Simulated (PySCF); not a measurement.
Species: C₄H₇FO.
SMILES: `CC(=O)CCF`

The closed-shell SCF was solved with PySCF and density fitting under several settings on one GFN2-xTB geometry (grid level 2 and gas phase unless stated).

```json
{"settings": "PBE0/pcSseg-1", "basis functions": "137", "SCF cycles": "14", "E (Eh)": "-331.3013", "HOMO (eV)": "-7.33", "LUMO (eV)": "-0.53", "dipole (D)": "2.30"}
{"settings": "PBE0/def2-SVPD", "basis functions": "182", "SCF cycles": "14", "E (Eh)": "-331.1113", "HOMO (eV)": "-7.42", "LUMO (eV)": "-0.69", "dipole (D)": "2.38"}
{"settings": "B97-D/pcSseg-1, fitting basis def2-universal-jkfit, energy threshold 1e-08 Eh", "basis functions": "137", "SCF cycles": "10", "E (Eh)": "-331.4548", "HOMO (eV)": "-5.74", "LUMO (eV)": "-1.58", "dipole (D)": "2.21"}
{"settings": "B3LYP/6-311+G(2d,p), IEF-PCM dimethylsulfoxide", "basis functions": "204", "SCF cycles": "14", "E (Eh)": "-331.8235", "HOMO (eV)": "-7.22", "LUMO (eV)": "-0.88", "dipole (D)": "3.21"}
```

Estimate the rows for these settings: (1) PBE0/def2-TZVP, IEF-PCM dichloromethane; (2) wB97X/6-311+G(2d,p), IEF-PCM acetone, grid level 3.

```json
{"settings": "PBE0/def2-TZVP, IEF-PCM dichloromethane", "basis functions": "228", "SCF cycles": "14", "E (Eh)": "-331.4755", "HOMO (eV)": "-7.37", "LUMO (eV)": "-0.50", "dipole (D)": "2.97"}
{"settings": "wB97X/6-311+G(2d,p), IEF-PCM acetone, grid level 3", "basis functions": "204", "SCF cycles": "15", "E (Eh)": "-331.7359", "HOMO (eV)": "-9.92", "LUMO (eV)": "1.65", "dipole (D)": "3.20"}
```

Over all rows, what range does the HOMO–LUMO gap span?

From 4.16 eV (B97-D/pcSseg-1, fitting basis def2-universal-jkfit, energy threshold 1e-08 Eh) to 11.57 eV (wB97X/6-311+G(2d,p), IEF-PCM acetone, grid level 3). The functional of the narrowest has no exact exchange, that of the widest range-separated exact exchange.

And the dipole moment?

From 2.21 D (B97-D/pcSseg-1, fitting basis def2-universal-jkfit, energy threshold 1e-08 Eh) to 3.21 D (B3LYP/6-311+G(2d,p), IEF-PCM dimethylsulfoxide); the largest is 1.45 times the smallest, and the median is 2.67 D.

Compare two rows with the functional PBE0: PBE0/pcSseg-1 and PBE0/def2-SVPD. Which energy is lower, and by how much?

PBE0/pcSseg-1 (137 functions) lies 0.1900 Eh or 119 kcal/mol below PBE0/def2-SVPD (182 functions). The smaller set gives the lower energy; the two sets aren't nested, so the variational bound doesn't order them by size.

B97-D ran without the empirical dispersion term, which would shift the total energy alone. Cycle counts include a coarse-grid stage where the run had one. All basis functions are spherical, in the Pople sets too. One conformer (not necessarily the lowest) at the GFN2-xTB geometry, without vibrations or thermal averaging.

The values belong to the conformer `[CH3:1][C:2](=[O:3])[CH2:4][CH2:5][F:6]`: C1–C2–C4–C5 -94°, C2–C4–C5–F6 70°.

Wall time of the runs with 13 atoms in the input: PBE0/pcSseg-1 NMR shielding, 15 s; B97-D/pcSseg-1 NMR shielding, 15 s; TDDFT PBE0/def2-SVPD, 22 s; PBE0/def2-TZVP NMR shielding, 23 s; wB97X/6-311+G(2d,p) NMR shielding, 31 s; TDDFT B3LYP/6-311+G(2d,p), 41 s. They ran on one thread of Arm Neoverse V2. This isn't a like-for-like benchmark. The hosts were shared, so the times are rough.
